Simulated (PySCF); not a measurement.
# MgO (magnesium oxide): levels of theory compared

Aim: a comparison of 3 runs (SVWN5/STO-3G, CCSDTQ/STO-3G, NEVPT2(2,2)/STO-3G) of MgO (magnesium oxide). The job is set up through a Python script.

The results are computed with PySCF 2.14.0.

7 further runs of the same task are left out: 7 set aside as unsound or not needed.

### 1 The molecule

The species is MgO (2 atoms), meant as a singlet with charge 0. SMILES: `[O]=[Mg]`. Geometry: a GFN2-xTB relaxation, a rough one for these elements and not checked as a minimum.

Bond lengths: O1–Mg2 1.642 Å.

### 2 The energy at SVWN5/STO-3G (run 1)

Contents of run.py:

```python
from pyscf import gto, dft

system = gto.Mole()
system.atom = '''
O        0.000000       0.000000       0.000000
Mg       0.000000       0.000000       1.641970
'''
system.verbose = 3
system.max_memory = 1860
system.charge = 0
system.basis = 'sto-3g'
system.build()

myscf = dft.RKS(system)
myscf.xc = 'svwn'
myscf.grids.level = 5
myscf.conv_tol = 1e-10
myscf.kernel()
if not myscf.converged:
    myscf = myscf.newton().run(myscf.mo_coeff, myscf.mo_occ)

e_tot = myscf.e_tot
print('Final energy', e_tot)
```

Started as:

```sh
$ OMP_NUM_THREADS=1 python run.py
```

What it wrote:

```text
converged SCF energy = -270.085269995831
Final energy -270.085269995831
```

It took 1.7 s on 1 thread of Intel Xeon Platinum 8259CL at 2.50GHz (Skylake/Cascade Lake), shared host; peak memory 0.13 GiB.

### 3 The energy at CCSDTQ/STO-3G (run 2)

Contents of job.py:

```python
from pyscf import gto, scf, cc

mol = gto.Mole()
mol.atom = '''
O      0.000000     0.000000     0.000000
Mg     0.000000     0.000000     1.641970
'''
mol.charge = 0
mol.max_memory = 1860
mol.verbose = 3
mol.basis = 'sto-3g'
mol.build()

mf = scf.RHF(mol)
mf.conv_tol = 1e-10
mf.kernel()
if not mf.converged:
    mf = mf.newton().run(mf.mo_coeff, mf.mo_occ)

mycc = cc.CCSDTQ(mf, frozen=2)
mycc.kernel()
etot = mycc.e_tot
print(f'total energy: {etot:.8f} hartree')
```

Started as:

```sh
$ OMP_NUM_THREADS=1 python job.py
```

What it wrote:

```text
converged SCF energy = -270.769324227381
_make_eris_incore_RCCSDTQ
RCCSDTQ converged
E(RCCSDTQ) = -270.9072839977362   E_corr = -0.1379597703556924
E_corr(same-spin) = -0.0231474140460278
E_corr(oppo-spin) = -0.114812356309665
total energy: -270.90728400 hartree
```

Run time: 20 s. Hardware: 1 thread of Intel Xeon Platinum 8259CL at 2.50GHz (Skylake/Cascade Lake), shared host; peak memory 0.12 GiB.

### 4 A single-point energy at NEVPT2(2,2)/STO-3G (run 3)

Contents of input.py:

```python
import numpy
from pyscf import gto, scf, mp, mcscf, mrpt

mol = gto.M(
    atom='''
O      0.000000     0.000000     0.000000
Mg     0.000000     0.000000     3.102874
''',
    spin=0,
    verbose=3,
    max_memory=1860,
    basis='sto-3g',
    charge=0,
    unit='bohr',
)

mf = mol.RHF()
mf.conv_tol = 1e-10
mf.kernel()
if not mf.converged:
    mf = mf.newton().run(mf.mo_coeff, mf.mo_occ)

pt = mp.MP2(scf.addons.convert_to_uhf(mf)).run()
noons, natorbs = mcscf.addons.make_natural_orbitals(pt)
print('natural occupations', numpy.round(noons[:40], 4))
cas = mcscf.CASSCF(mf, 2, 2)
cas.fix_spin_(ss=0.0)
cas.natorb = True
cas.kernel(natorbs)
e_pt2 = mrpt.NEVPT(cas).kernel()
etot = cas.e_tot + e_pt2
print('E(%s) = %.9f' % ('NEVPT2', etot))
```

Started as:

```sh
$ OMP_NUM_THREADS=1 python input.py
```

What it wrote:

```text
converged SCF energy = -270.769324241224
E(UMP2) = -270.8730568878  E_corr = -0.103732646575922
E(SCS-UMP2) = -270.874620719666  E_corr = -0.105296478442583
natural occupations [2.     2.     1.9997 1.9981 1.9981 1.998  1.995  1.9811 1.9811 1.8894
 0.1077 0.0228 0.0228 0.006 ]
CASSCF energy = -270.844622150484
CASCI E = -270.844622150484  E(CI) = -0.747360376481424  S^2 = 0.0000000
Sr    (-1)',   E = -0.00000000000042
Si    (+1)',   E = -0.00000000000002
Sijrs (0)  ,   E = -0.02082706699049
Sijr  (+1) ,   E = -0.00495401717551
Srsi  (-1) ,   E = -0.00275808399969
Srs   (-2) ,   E = -0.00124947235526
Sij   (+2) ,   E = -0.00090418161487
Sir   (0)' ,   E = -0.01118680813425
Nevpt2 Energy = -0.041879630270508
E(NEVPT2) = -270.886501781
```

Run time: 0.97 s. Hardware: 1 thread of Intel Xeon Platinum 8259CL at 2.50GHz (Skylake/Cascade Lake), shared host; peak memory 0.12 GiB.

### 5 The series

| run | level | integration grid | frozen core orbitals | energy (Eh) | dipole moment (D) of the reference | wall time |
| --- | --- | --- | --- | --- | --- | --- |
| 1 | SVWN5/STO-3G | 5 | – | -270.085270 | 4.51 | 1.7 s |
| 2 | CCSDTQ/STO-3G | – | 2 | -270.907284 | 5.22 | 20 s |
| 3 | NEVPT2(2,2)/STO-3G | – | – | -270.886502 | 5.22 | 0.97 s |

### 6 What came out

| quantity | value |
| --- | --- |
| run 3: total energy | -270.88650 Eh |
| run 3: dipole moment (Hartree–Fock density) | 5.22 D |
| run 3: HOMO energy (Hartree–Fock orbitals) | -3.12 eV |
| run 3: LUMO energy (Hartree–Fock orbitals) | 8.16 eV |
| run 3: HOMO–LUMO gap (Hartree–Fock orbitals) | 11.28 eV |

In runs 1, 2, 3 the basis is minimal, so the values are rough. All runs together took 23 s, the longest 20 s.
